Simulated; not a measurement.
A run for the program: R-B3LYP/def2-TZVPPD on C2H4 (SMILES C=C). Files ending in .json are basis or fitting sets from the Basis Set Exchange.

Input:
```yaml
crystal:
  periodic: [false, false, false]
  atoms:
    - {symbol: C, position_ang: [-0.14505955, -0.59116914, 0.32365369]}
    - {symbol: C, position_ang: [0.13863937, 0.68865879, 0.11543025]}
    - {symbol: H, position_ang: [0.63022878, -1.34672923, 0.36179590]}
    - {symbol: H, position_ang: [-1.16365290, -0.93312190, 0.46149653]}
    - {symbol: H, position_ang: [-0.63671769, 1.44398702, 0.07450053]}
    - {symbol: H, position_ang: [1.15687198, 1.03045478, -0.02518372]}
basis:
  gaussian:
    orbitals: def2-TZVPPD.json
hamiltonian:
  xc: {name: B3LYP}
scf: {lower_state_search: off}
```

Program output:

```
WARN dft: RAYON_NUM_THREADS=2 ignored (pool sized by the plan → 2); use --threads N
Functional definition: B3LYP
these checks for a lower state are left out or cut short: stability, starts, cluster_reference, orbital_swaps, neighbouring_geometries, increment
integrals: 0.03 GiB planned
584 factors; their error is unknown
mean field: 0.40 GiB planned
mean field evaluation 1: about -2133.5958 eV, gradient 5.0e1 eV
mean field evaluation 2: about -2130.8397 eV, gradient 5.8e1 eV
mean field evaluation 4: about -2139.5188 eV, gradient 3.8e-1 eV
mean field evaluation 8: about -2139.5088 eV, gradient 3.4e-3 eV
mean field -2139.50876841 eV, -78.6254970278 hartree, gradient 1.3e-6 eV, S^2 0.000000; 0 other end points of the search recorded, 0 dependent functions left out
reference -2139.50896936 eV, -78.6255044126 hartree; 8, 8 occupied and 134, 134 virtual orbitals, 584 factors
Total energy: -2139.50896936 eV, -78.6255044126 hartree
Checks for a lower state left out: stability, starts, cluster_reference, orbital_swaps, neighbouring_geometries, increment
```

The run converged.

Cost: roughly 0.5 core-seconds.
